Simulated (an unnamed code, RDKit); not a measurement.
System: methanedithione, CS$_{2}$, net charge 0, singlet state. SMILES: [S+]#C[S-]

Atoms: S1, C2, S3. Bonds: S1-C2, C2-S3. The SMILES is a charge-separated resonance form of the symmetric molecule S=C=S. UFF took its bond orders from that form (S1-C2 triple, C2-S3 single), so its two unequal bond lengths reflect that input; the two bonds of CS$_{2}$ are equivalent.

Optimised bond lengths (Å) and angles (degrees) at several levels: UFF with RDKit; SVWN5/def2-TZVP with the unnamed code; B3LYP-D3(BJ)/def2-TZVP with the unnamed code; PBE0/def2-TZVP with the unnamed code; wB97X-V/def2-TZVP with the unnamed code.

```json
[
 {"coordinate": "S1-C2", "UFF": "1.441", "SVWN5/def2-TZVP": "1.550", "B3LYP-D3(BJ)/def2-TZVP": "1.553", "PBE0/def2-TZVP": "1.548", "wB97X-V/def2-TZVP": "1.547"},
 {"coordinate": "C2-S3", "UFF": "1.776", "SVWN5/def2-TZVP": "1.550", "B3LYP-D3(BJ)/def2-TZVP": "1.553", "PBE0/def2-TZVP": "1.548", "wB97X-V/def2-TZVP": "1.547"},
 {"coordinate": "S1-C2-S3", "UFF": "180.0", "SVWN5/def2-TZVP": "180.0", "B3LYP-D3(BJ)/def2-TZVP": "180.0", "PBE0/def2-TZVP": "180.0", "wB97X-V/def2-TZVP": "180.0"}
]
```
